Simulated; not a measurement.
Geometry (Å), basis def2-TZVPPD:
```xyz
2

Li     0.00000     0.00000    -1.17116
F      0.00000     0.00000     0.39039
```

Output of a run of the program:

```
Functional definition: HF
integrals: 0.00 GiB planned
128 factors; integrals over basis functions are off by at most 2.9e0 eV
150 factors; integrals over basis functions are off by at most 6.7e-1 eV
mean field: 0.07 GiB planned
mean field evaluation 1: about -2899.2694 eV, gradient 3.2e1 eV
mean field evaluation 2: about -2901.4009 eV, gradient 1.3e1 eV
mean field evaluation 4: about -2901.7678 eV, gradient 1.2e-1 eV
mean field evaluation 8: about -2901.7457 eV, gradient 1.9e0 eV
mean field evaluation 16: about -2901.2698 eV, gradient 6.8e-7 eV
mean field evaluation 32: about -2901.7654 eV, gradient 8.9e-2 eV
mean field -2901.76789136 eV, -106.6380031186 hartree, gradient 8.2e-7 eV, S^2 0.753741; 9 other end points of the search recorded, 0 dependent functions left out
2 core orbitals not correlated
reference -2901.76789136 eV, -106.6380031186 hartree; 4, 3 occupied and 56, 57 virtual orbitals, 150 factors
second order -5.36807523 eV of doubles, -0.00000000 eV of singles
Total energy: -2907.13596659 eV, -106.8352762446 hartree
```

Task: Write an input that produces this run.

Result: This is not unique; one that fits is 
```yaml
crystal:
  periodic: [false, false, false]
  atoms:
    - {symbol: Li, position_ang: [-0.00000000, -0.00000000, -1.17116215]}
    - {symbol: F, position_ang: [0.00000000, 0.00000000, 0.39038738]}
basis:
  gaussian:
    orbitals: def2-TZVPPD.json
    fitting: {mean_field: def2-universal-jkfit, correlation: def2-TZVPPD-RIFIT.json}
total_charge: 1
magnetization: {spin_polarized: true, initial_magnetization: 1}
correlation: {method: mp2, electrons: outside_noble_gas}
``` A basis named .json is the Basis Set Exchange file of that set.

Keys are those of the program.
